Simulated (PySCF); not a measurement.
NICS in rings of unrelated molecules.

NICS is the negative of the GIAO shielding at a point without a nucleus: at the ring centre (0) and 1 Å above and below it (1); zz is the component along the ring normal. Level: GIAO PBE0/pcSseg-1 (PySCF, non-relativistic, gas phase) on the GFN2-xTB geometries, one conformer each. Atom numbers follow the mapped SMILES.

**Question.** Order these rings by mean NICS(1)zz, lowest (most negative) first (ppm).
A. ring C3–C4–C5–C6–C7–C8 in `[CH2:1]=[CH:2][c:3]1[cH:4][cH:5][cH:6][cH:7][cH:8]1`
B. ring C3–C4–C5–S6–C7 in `[CH3:1][O:2][c:3]1[cH:4][cH:5][s:6][cH:7]1`
C. ring C2–C3–C4–C5–S6 in `[NH2:1][c:2]1[cH:3][cH:4][cH:5][s:6]1`
D. ring C2–C3–C4–C5–C6–C7 in `[Cl:1][CH:2]1[CH2:3][CH2:4][CH2:5][CH2:6][CH2:7]1`
E. ring C1–C2–C3–C4–C5–C6 in `[cH:1]1[cH:2][cH:3][cH:4][cH:5][cH:6]1`
F. ring C2–C4–C5 in `[F:1][C:2]1([F:3])[CH2:4][C@H:5]1[Cl:6]`
G. ring C3–C4–C5–N6–C7–C8 in `[CH3:1][S:2][c:3]1[cH:4][cH:5][n:6][cH:7][cH:8]1`

**Answer.** E (-29.9), A (-27.1), G (-25.7), B (-24.6), C (-21.4), F (-13.3), D (2.4).

| SMILES | ring | NICS(0) | NICS(1) | NICS(1)zz | HOMA | rms pucker (Å) | ring atoms with four or more neighbours |
| --- | --- | --- | --- | --- | --- | --- | --- |
| c1ccccc1 | 6-membered carbocycle; formal bonds all aromatic | -8.6 | -11.5 | -29.9 | 1.00 | 0.00 | 0 |
| C=Cc1ccccc1 | 6-membered carbocycle; formal bonds all aromatic | -7.8 | -10.8 | -27.1 | 0.99 | 0.00 | 0 |
| CSc1ccncc1 | 6-membered ring with N; formal bonds all aromatic | -6.6 | -10.4 | -25.7 | 0.99 | 0.00 | 0 |
| COc1ccsc1 | 5-membered ring with S; formal bonds all aromatic | -13.4 | -10.7 | -24.6 | 0.76 | 0.00 | 0 |
| Nc1cccs1 | 5-membered ring with S; formal bonds all aromatic | -11.7 | -9.5 | -21.4 | 0.74 | 0.00 | 0 |
| FC1(F)C[C@H]1Cl | 3-membered carbocycle; formal bonds all single | -32.3 | -6.8 | -13.3 | – | 0.00 | 3 |
| ClC1CCCCC1 | 6-membered carbocycle; formal bonds all single | -1.9 | -2.4 | 2.4 | – | 0.23 | 6 |

NICS(0) gives another order. The isotropic NICS(1) gives another order. Over the 5 rings with a HOMA value its correlation coefficient with NICS(1)zz is -0.82. HOMA uses Krygowski's 1993 parameters; it is left out where a ring has a four-coordinate atom, a triple bond, no multiple bond or a kind of bond without parameters. NICS(1) and NICS(1)zz are means over the two faces.

Run times: 7 timed runs behind this (PBE0/pcSseg-1 NMR shielding; inputs of 9 to 18 atoms) needed 8.9 to 30 s of wall time each (median 12 s), on one thread of Intel Xeon at 2.3 GHz (where recorded). Some hosts were shared, so the times are rough.
